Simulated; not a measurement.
Seven cases of atomisation energy of first-row species (electronic energies, kcal/mol); geometries: B3LYP-D3(BJ)/def2-TZVP. The cases were drawn at random from those of this class that have a high level and all functionals, leaving out states under which another spin lies or may lie. Left out are anions, K, Ca, elements past Kr, ionisation of Li, Na and Mg, pi-pi* triplets of linear molecules and other triplets made from a closed-shell parent. Runs that doubt their state, and full CI more than 15 mEh from coupled cluster, are set aside; a case stays where another high level and all functionals remain. AFQMC serves as high level only in triple zeta or larger, with a steady walk, a bar under 0.8 kcal/mol and agreement with other high levels or trials where they ran; where none ran, an unstable determinant or (outside 3d species) a high T1 diagnostic also bars it, so strongly correlated cases are thinned. No case was kept or dropped by the size of a functional's miss. High levels with a bar over 0.5 kcal/mol are left out too, and the seventh case lies inside the range of the six. Affinities count positive where energy is released, gaps as the second state minus the first. B3LYP is by the program in def2-TZVPD. High levels: P = CCSD(T)/CBS(aug-cc-pVTZ,aug-cc-pVQZ) + [CCSDT(Q) - CCSD(T)]/aug-cc-pVDZ + core + X2C; Q = CCSD(T)/CBS(cc-pVQZ,cc-pV5Z) + [CCSDT(Q) - CCSD(T)]/cc-pVDZ + core + X2C; R = CCSD(T)/CBS(cc-pVQZ,cc-pV5Z) + [CCSDT(Q) - CCSD(T)]/cc-pVQZ + [FCI - CCSDT(Q)]/cc-pVDZ + core + X2C; S = CCSD(T)/CBS(cc-pVQZ,cc-pV5Z) + [CCSDT(Q) - CCSD(T)]/cc-pVTZ + core + X2C; T = CCSD(T)/CBS(cc-pVTZ,cc-pVQZ) + [CCSDT(Q) - CCSD(T)]/cc-pVDZ + core + X2C. Radicals and triplets start from unrestricted determinants; spin-orbit coupling is neglected. CBS(X,Y): correlation extrapolated as X^-3, Hartree-Fock from the larger set (Q,5: extrapolated as (X+1)exp(-9√X)). A bracket is a step between two methods taken in the basis named. The functionals are non-relativistic, so their misses hold any scalar relativity. 'core' is core correlation in cc-pwCVTZ, 'X2C' scalar relativity in cc-pVTZ-DK, both at CCSD(T). Full CI freezes restricted core orbitals, also for open shells; the composite that ends in it estimates full CI at the basis-set limit. Where a partner has so few electrons that a lower coupled-cluster level is exact, that level stands in. The UHF reference of C2H2F ([CH]=CF, doublet) is spin-contaminated (<S^2> up to 0.18 over the pure value in the sets run).

```tsv
case	B3LYP	level	high level
C2H6N (SMILES C[CH]N, doublet)	781.3	T	780.1
C3H7 (SMILES [CH](C)C, doublet)	899.6	T	902.3
CH2 (SMILES [CH2], triplet)	191.8	R	190.6
C2H4N (SMILES [CH]1CN1, doublet)	609.7	T	608.3
C2H2F (SMILES [CH]=CF, doublet)	451.5	Q	451.8
C2H4N (SMILES C1[N]C1, doublet)	621.1	P	619.2
CHO2 (SMILES O=[C]O, doublet)	393.3	S	withheld
```

Q: Fit a straight line from B3LYP to the high level over the first six rows by least squares, predict the seventh, and compare with the calculation.

A: Means: B3LYP 592.50, high level 592.05. Sxx = 311511, Sxy = 312474, slope 1.0031, intercept -2.29 kcal/mol; residual standard deviation 1.7 kcal/mol. Seventh row: 1.0031·(393.3) -2.29 = 392.2 kcal/mol. The calculation gave 394.8 kcal/mol: the line differs from it by -2.6, B3LYP itself by -1.5.
